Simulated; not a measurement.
Input file for the program: R-r2SCAN/def2-TZVPPD on PH3 (SMILES P) with ghost functions, monomers drawn apart or pushed together. Files ending in .json are basis or fitting sets from the Basis Set Exchange.

Input:
```yaml
crystal:
  periodic: [false, false, false]
  atoms:
    - {symbol: P, position_ang: [-0.24764424, 0.17427799, -0.36627793]}
    - {symbol: H, position_ang: [0.82048349, -0.50433316, -0.99940564]}
    - {symbol: H, position_ang: [-1.26217927, -0.59182909, -0.98737294]}
    - {symbol: H, position_ang: [-0.29698101, 1.22822421, -1.30892415]}
basis:
  gaussian:
    orbitals: def2-TZVPPD.json
    ghost_atoms:
      - {symbol: O, position_ang: [-0.23008323, 0.75576781, 2.79320598]}
      - {symbol: Si, position_ang: [0.17737165, -0.57567150, 3.67095020]}
      - {symbol: H, position_ang: [-0.26184380, 0.66520619, 1.82990760]}
      - {symbol: H, position_ang: [-0.77201365, -1.69791362, 3.45313450]}
      - {symbol: H, position_ang: [0.14085186, -0.16944794, 5.09086791]}
      - {symbol: H, position_ang: [1.53729601, -1.07051322, 3.33359457]}
hamiltonian:
  xc: {name: r2SCAN}
scf: {lower_state_search: off}
```

The log:

```
WARN dft: RAYON_NUM_THREADS=1 ignored (pool sized by the plan → 1); use --threads N
Functional definition: r2SCAN
these checks for a lower state are left out or cut short: stability, starts, cluster_reference, orbital_swaps, neighbouring_geometries, increment
integrals: 0.18 GiB planned
1185 factors; their error is unknown
mean field: 1.22 GiB planned
mean field evaluation 1: about -9336.1597 eV, gradient 1.4e1 eV
mean field evaluation 2: about -9336.4668 eV, gradient 1.2e1 eV
mean field evaluation 4: about -9336.8080 eV, gradient 4.4e-1 eV
mean field evaluation 8: about -9336.7886 eV, gradient 5.9e-3 eV
mean field -9336.78864893 eV, -343.1206541454 hartree, gradient 4.0e-6 eV, S^2 0.000000; 0 other end points of the search recorded, 0 dependent functions left out
reference -9336.78866182 eV, -343.1206546191 hartree; 9, 9 occupied and 246, 246 virtual orbitals, 1185 factors
Total energy: -9336.78866182 eV, -343.1206546191 hartree
Checks for a lower state left out: stability, starts, cluster_reference, orbital_swaps, neighbouring_geometries, increment
```

The calculation finished and met its thresholds.

Cost: around 2.1 core-seconds (rough).
